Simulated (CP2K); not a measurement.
**C2F2N− (SMILES N#C[C-](F)F): GFN1-xTB**

Aim: the energy difference between two shapes of C2F2N− at GFN1-xTB, from 2 runs. The job is set up through an ASE script.

The results are computed with CP2K 2026.2.

3 further runs of the same task are left out: 2 that didn't finish, 1 set aside as unsound or not needed.

**1. The molecule**

C2F2N− has 5 atoms, charge -1, and is taken as a singlet. As SMILES, `N#C[C-](F)F`. The coordinates come from a GFN2-xTB relaxation.

Bond lengths: N1–C2 1.179 Å, C2–C3 1.329 Å, C3–F4 1.401 Å, C3–F5 1.401 Å. Angles: N1–C2–C3 179.5°, C2–C3–F4 125.6°, C2–C3–F5 125.5°, F4–C3–F5 108.9°.

**2. Energy and forces at GFN1-xTB**

Input file molecule.xyz:

```xyz
5

N      1.347310    -0.686630     1.409120
C      0.576020    -0.296490     0.606720
C     -0.284660     0.145590    -0.304630
F     -1.221850    -0.638910    -0.989220
F     -0.416820     1.476430    -0.721990
```

Input file calc.py:

```python
import numpy as np
from ase.io import read
from ase.calculators.cp2k import CP2K

atoms = read("molecule.xyz")
atoms.set_cell([10.6, 10.2, 10.4])
atoms.center()
template = """
&FORCE_EVAL
 METHOD QUICKSTEP
 &DFT
  CHARGE -1
  ! Quickstep
  &QS
   METHOD XTB
   EPS_DEFAULT 1.0E-10
   &XTB
    GFN_TYPE 1
    CHECK_ATOMIC_CHARGES F
   &END XTB
  &END QS
  ! no periodic images
  &POISSON
   PERIODIC NONE
   POISSON_SOLVER ANALYTIC
  &END POISSON
  &SCF
   SCF_GUESS ATOMIC
   EPS_SCF 1.0E-06
   MAX_SCF 80
   &DIAGONALIZATION
    ALGORITHM STANDARD
   &END DIAGONALIZATION
   &MIXING
    METHOD DIRECT_P_MIXING
    ALPHA 0.4
   &END MIXING
  &END SCF
  ! extra output
  &PRINT
   &MOMENTS
    PERIODIC F
    REFERENCE COM
    MAX_MOMENT 1
   &END MOMENTS
   &MO ON
    ENERGIES T
    OCCUPATION_NUMBERS T
    NDIGITS 6
    &EACH
     QS_SCF 0
    &END EACH
    ADD_LAST NUMERIC
   &END MO
   &HIRSHFELD OFF
   &END HIRSHFELD
  &END PRINT
 &END DFT
 &SUBSYS
 &END SUBSYS
&END FORCE_EVAL
"""
calculator = CP2K(command="cp2k.psmp -s", label="qs", inp=template, basis_set=None, basis_set_file=None, potential_file=None, pseudo_potential=None, xc=None, cutoff=None, max_scf=None, charge=None, uks=False,
            force_eval_method=None, print_level="LOW", poisson_solver=None, stress_tensor=False)
atoms.calc = calculator
e = atoms.get_potential_energy()
f = atoms.get_forces()
print(f"energy = {e:.6f} eV")
print("forces (eV/angstrom):")
for s, v in zip(atoms.get_chemical_symbols(), f):
    print(f"{s:2s} {v[0]:10.5f} {v[1]:10.5f} {v[2]:10.5f}")
```

Run with:

```console
$ OMP_NUM_THREADS=1 python calc.py
```

The log of the run:

```text
energy = -485.703880 eV
forces (eV/angstrom):
N     0.62073   -0.32056    0.64637
C    -0.66354    0.34399   -0.66535
C    -0.21683    0.11782   -0.29217
F     0.20898    0.13832    0.18163
F     0.05065   -0.27956    0.12953
```

qs.out, shortened:

```text
CP2K| version string:                                       CP2K version 2026.2
[...]
 GLOBAL| Method name                                                        CP2K
[...]
 GLOBAL| Run type                                                   ENERGY_FORCE
[...]
 *** WARNING in qs_kind_types.F:2330 :: Information provided in the input ***
 *** file regarding BASIS for KIND <N> will be ignored!                   ***
 *** WARNING in qs_kind_types.F:2330 :: Information provided in the input ***
 *** file regarding BASIS for KIND <C> will be ignored!                   ***
 *** WARNING in qs_kind_types.F:2330 :: Information provided in the input ***
 *** file regarding BASIS for KIND <F> will be ignored!                   ***
[...]
                             - Atoms:                                          5
[...]
                             - Spherical basis functions:                     20
[...]
 Number of electrons:                                                         28
[...]
     1 P_Mix/Diag. 0.40E+00    0.0     1.03464019       -17.6408460010 -1.76E+01
[...]
    12 DIIS/Diag.  0.13E-07    0.0     9.2989E-09       -17.8492899380 -2.03E-11
  *** SCF run converged in    12 steps ***
[...]
 TB_DIPOLE| Moment [Debye]         -1.46331948       0.74210299      -1.53812060
 TB_DIPOLE| Derivative [a.u.]       0.00000000       0.00000000       0.00000000
[...]
 ENERGY| Total FORCE_EVAL ( QS ) energy [hartree]            -17.849289938011982
[...]
```

Run time: 2 s. Hardware: 1 thread of Intel Xeon Platinum 8488C (Sapphire Rapids), shared host; peak memory 0.19 GiB.

**3. The distorted shape at the same level**

Input file molecule.xyz:

```xyz
5

N      1.320871    -0.654092     1.396639
C      0.576599    -0.288788     0.582738
C     -0.262919     0.142762    -0.304691
F     -1.226379    -0.632331    -0.989953
F     -0.384818     1.454245    -0.721530
```

Input file job.py:

```python
import numpy as np
from ase.io import read
from ase.calculators.cp2k import CP2K

atoms = read("molecule.xyz")
atoms.set_cell([10.5, 10.1, 10.4])
atoms.center()
inp = """
&FORCE_EVAL
  METHOD QUICKSTEP
  &DFT
    CHARGE -1
    MULTIPLICITY 1
    &QS
      METHOD XTB
      EPS_DEFAULT 1.0E-10
      &XTB
        GFN_TYPE 1
        CHECK_ATOMIC_CHARGES F
      &END XTB
    &END QS
    &POISSON
      PERIODIC NONE
      POISSON_SOLVER ANALYTIC
    &END POISSON
    &SCF
      SCF_GUESS ATOMIC
      EPS_SCF 1.0E-06
      MAX_SCF 80
      &DIAGONALIZATION
        ALGORITHM STANDARD
      &END DIAGONALIZATION
      &MIXING
        METHOD DIRECT_P_MIXING
        ALPHA 0.4
      &END MIXING
    &END SCF
    &PRINT
      &MOMENTS
        PERIODIC F
        REFERENCE COM
        MAX_MOMENT 1
      &END MOMENTS
      &MO ON
        ENERGIES T
        OCCUPATION_NUMBERS T
        NDIGITS 6
        &EACH
          QS_SCF 0
        &END EACH
        ADD_LAST NUMERIC
      &END MO
      &HIRSHFELD OFF
      &END HIRSHFELD
    &END PRINT
  &END DFT
  &SUBSYS
  &END SUBSYS
&END FORCE_EVAL
"""
calc = CP2K(command="cp2k.psmp -s", label="gas", inp=inp, basis_set=None, basis_set_file=None, potential_file=None, pseudo_potential=None, xc=None, cutoff=None, max_scf=None, charge=None, uks=False,
            force_eval_method=None, print_level="LOW", poisson_solver=None, stress_tensor=False)
atoms.calc = calc
print("E / eV:", round(atoms.get_potential_energy(), 6))
forces = atoms.get_forces()
print(np.array2string(forces, precision=5, suppress_small=True))
print("largest force / (eV/A): %.4f" % np.linalg.norm(forces, axis=1).max())
```

Run with:

```console
$ OMP_NUM_THREADS=1 python job.py
```

The log of the run:

```text
E / eV: -485.625533
[[ 2.08563 -1.03626  2.17792]
 [-0.72552  0.24861 -0.64859]
 [-1.71033  0.26759 -1.68591]
 [ 0.36986  0.19652  0.26919]
 [-0.01964  0.32353 -0.11261]]
largest force / (eV/A): 3.1886
```

gas.out, shortened:

```text
CP2K| version string:                                       CP2K version 2026.2
[...]
 GLOBAL| Method name                                                        CP2K
[...]
 GLOBAL| Run type                                                   ENERGY_FORCE
[...]
 *** WARNING in qs_kind_types.F:2330 :: Information provided in the input ***
 *** file regarding BASIS for KIND <N> will be ignored!                   ***
 *** WARNING in qs_kind_types.F:2330 :: Information provided in the input ***
 *** file regarding BASIS for KIND <C> will be ignored!                   ***
 *** WARNING in qs_kind_types.F:2330 :: Information provided in the input ***
 *** file regarding BASIS for KIND <F> will be ignored!                   ***
[...]
                             - Atoms:                                          5
[...]
                             - Spherical basis functions:                     20
[...]
 Number of electrons:                                                         28
[...]
     1 P_Mix/Diag. 0.40E+00    0.0     1.01011599       -17.6462700263 -1.76E+01
[...]
    11 DIIS/Diag.  0.88E-06    0.0     0.00000060       -17.8464107473 -2.44E-12
  *** SCF run converged in    11 steps ***
[...]
 TB_DIPOLE| Moment [Debye]         -1.38049597       0.77607266      -1.55581254
 TB_DIPOLE| Derivative [a.u.]       0.00000000       0.00000000       0.00000000
[...]
 ENERGY| Total FORCE_EVAL ( QS ) energy [hartree]            -17.846410747267257
[...]
```

Wall time 2.1 s (1 thread of Intel Xeon Platinum 8488C (Sapphire Rapids), shared host); peak memory 0.19 GiB.

**4. What came out**

At GFN1-xTB:

| quantity | value |
| --- | --- |
| first shape: total energy | -17.84929 Eh |
| first shape: HOMO energy | -3.33 eV |
| first shape: dispersion energy | -2.74 kJ/mol |
| distorted shape: total energy | -17.84641 Eh |
| distorted shape: HOMO energy | -3.29 eV |
| distorted shape: dispersion energy | -2.75 kJ/mol |
| energy change with the atoms displaced | 0.078 eV |

**Reading.** With the atoms displaced the energy rises by 0.08 eV (7.6 kJ/mol). The first shape isn't relaxed at this level, so the change isn't measured from a minimum.
